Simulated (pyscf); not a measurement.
PySCF, gas phase, ωB97X-D3(BJ)/def2-SVP geometries.

### Question
Estimate the classical barrier height and the reaction energy of H₃C–Zn–F (SMILES [CH3][Zn][F]) + H₂ (SMILES [H][H]) -> H₃C–ZnH (SMILES [CH3][ZnH]) + HF (SMILES F) at ωB97M-D3(BJ)/def2-TZVP. The step runs on the singlet surface, breaks F–Zn, H–H and forms H–Zn, F–H; take the separated reactants as zero.

### Answer
ΔE‡ = 24.5 kcal/mol, ΔE = +16.7 kcal/mol. Zero-point energy shifts the barrier by +1.7 kcal/mol. It is a four-centre exchange, with an imaginary mode of 932i cm⁻¹. On the product side the descent ends in a complex, 4.7 kcal/mol under the separated species and 11.4 kcal/mol under the saddle at ωB97X-D3(BJ)/def2-TZVP. At the saddle there is also a short H–Zn contact that neither side keeps. One saddle was located; it need not be the lowest between these sides. Elements up to Kr have no core potential and no relativistic terms here.
